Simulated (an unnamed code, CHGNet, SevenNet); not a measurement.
# 1T (CdI2-type) ZrTe2: properties by level of theory

```json
[
 {"level (code)": "CHGNet 0.3.0", "lattice constant a (Å)": "3.980", "lattice parameter c (Å)": "8.208"},
 {"level (code)": "SevenNet-0", "lattice constant a (Å)": "3.979", "lattice parameter c (Å)": "6.668"},
 {"level (code)": "LDA (unnamed code)", "lattice constant a (Å)": "3.841", "lattice parameter c (Å)": "6.494"}
]
```

Caveats: CHGNet 0.3.0 and SevenNet-0 were trained on PBE and PBE+U data, which hold no dispersion term; LDA has none either, though it tends to give short spacings of layers, chains or molecules (LDA); the long c comes from a wider gap between the layers, while the layer itself is nearly as under SevenNet-0 (CHGNet 0.3.0); the relaxation could not lower the start's symmetry, so the cell can be a saddle point above a distorted one (CHGNet 0.3.0, SevenNet-0, LDA). The unnamed code's density-functional and Hartree–Fock values are scalar-relativistic unless marked +SOC, with PAW data made under PBE.

Computed values are for the static lattice.

The unnamed code is an electronic-structure program.
